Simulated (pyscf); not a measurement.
Routes from `[Cl][Ti]([Cl])([Cl])[SeH]` + `[H][H]`

Candidate steps break at most two bonds and form at most two. Each was searched with GFN2-xTB (tblite) first. PySCF, gas phase, ωB97X-D3(BJ)/def2-SVP geometries. Energies: ωB97M-D3(BJ)/def2-TZVP, kcal/mol, from the separated reactants, singlet surface; ΔG‡ with ideal gas, 1 atm, RRHO with modes under 100 cm⁻¹ raised to 100, one conformer, R ln 2 for chiral ones without a mode under 150 cm⁻¹.

```tsv
products	type	ΔE‡	ΔE	ΔG‡ 298 K	ΔG‡ 900 K	ν‡ (cm⁻¹)
H₂Se + Cl–TiH(Cl)–Cl	four-centre exchange	28.8	+22.5	38.4	58.3	693i
Cl–TiH(Cl)–SeH + HCl	four-centre exchange	38.4	+35.7	47.6	66.7	236i
```

Row 1: On the product side the descent ends in an adduct with a Se–Ti contact, 13.7 kcal/mol under the separated species and 12.3 kcal/mol under the saddle at ωB97X-D3(BJ)/def2-TZVP. Row 2: On the product side the descent ends in an adduct with a Cl–Ti contact (not fully relaxed), 5.3 kcal/mol under the separated species and 3.7 kcal/mol under the saddle at ωB97X-D3(BJ)/def2-TZVP. 

Plain bond fissions and candidates not yet searched are not listed, and one of them may be faster. Each barrier is that of the saddle found; lower ones may exist. Elements up to Kr have no core potential and no relativistic terms here.
